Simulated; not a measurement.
Job for the program: U-PBE/cc-pV(T+d)Z on S2, 2S+1 = 3, a point of a bond scan (R = 4.378 Å). Files ending in .json are basis or fitting sets from the Basis Set Exchange.

Input:
```yaml
crystal:
  periodic: [false, false, false]
  atoms:
    - {symbol: S, position_ang: [-0.00000000, -0.00000000, -0.95183732]}
    - {symbol: S, position_ang: [0.00000000, 0.00000000, 3.42661435]}
basis:
  gaussian:
    orbitals: cc-pV_T+d_Z.json
hamiltonian:
  xc: {name: PBE}
magnetization: {spin_polarized: true, initial_magnetization: 2}
```

Program output:

```
Functional definition: PBE
[...]
integrals: 0.02 GiB planned
592 factors; their error is unknown
mean field: 0.17 GiB planned
mean field evaluation 1: about -21655.8497 eV, gradient 4.5e0 eV
mean field evaluation 2: about -21656.4639 eV, gradient 5.8e0 eV
mean field evaluation 4: about -21651.4394 eV, gradient 1.8e1 eV
mean field evaluation 8: about -21656.6022 eV, gradient 2.9e0 eV
mean field evaluation 16: about -21656.8686 eV, gradient 8.3e-3 eV
mean field evaluation 32: about -21656.8746 eV, gradient 1.3e-1 eV
mean field evaluation 64: about -21656.8719 eV, gradient 3.5e-3 eV
mean field evaluation 96: about -21656.6559 eV, gradient 4.7e-2 eV
mean field evaluation 128: about -21656.9018 eV, gradient 7.8e-2 eV
mean field evaluation 160: about -21655.1430 eV, gradient 1.6e-1 eV
mean field evaluation 192: about -21656.4179 eV, gradient 5.6e0 eV
mean field evaluation 224: about -21656.8680 eV, gradient 2.0e-2 eV
mean field evaluation 256: about -21656.7000 eV, gradient 3.1e-1 eV
mean field evaluation 288: about -21656.6598 eV, gradient 3.3e-1 eV
mean field evaluation 320: about -21656.8946 eV, gradient 9.1e-2 eV
mean field evaluation 352: about -21656.9021 eV, gradient 6.7e-2 eV
mean field evaluation 384: about -21656.8817 eV, gradient 2.6e-2 eV
mean field evaluation 416: about -21656.4668 eV, gradient 7.0e-1 eV
mean field evaluation 448: about -21656.8800 eV, gradient 7.6e-2 eV
mean field evaluation 480: about -21656.8861 eV, gradient 2.9e-2 eV
mean field evaluation 512: about -21656.2701 eV, gradient 4.9e-1 eV
mean field evaluation 544: about -21656.8913 eV, gradient 3.5e-1 eV
mean field evaluation 576: about -21656.8950 eV, gradient 8.7e-2 eV
mean field evaluation 608: about -21656.8828 eV, gradient 5.3e-1 eV
mean field evaluation 640: about -21655.2560 eV, gradient 8.5e-1 eV
mean field evaluation 672: about -21654.6401 eV, gradient 1.0e1 eV
mean field evaluation 704: about -21656.7805 eV, gradient 7.9e-1 eV
mean field evaluation 736: about -21656.8255 eV, gradient 5.8e-2 eV
mean field evaluation 768: about -21656.9005 eV, gradient 8.1e-2 eV
mean field -21656.90319360 eV, -795.8765127884 hartree, gradient 6.7e-7 eV, S^2 3.011070; 42 other end points of the search recorded, 0 dependent functions left out
reference -21656.90322484 eV, -795.8765139367 hartree; 17, 15 occupied and 61, 63 virtual orbitals, 592 factors
Total energy: -21656.90322484 eV, -795.8765139367 hartree
```

Self-consistency was reached. Its determinant has ⟨S²⟩ = 3.01, a mixture of spin states.

Cost: roughly 90 core-seconds.
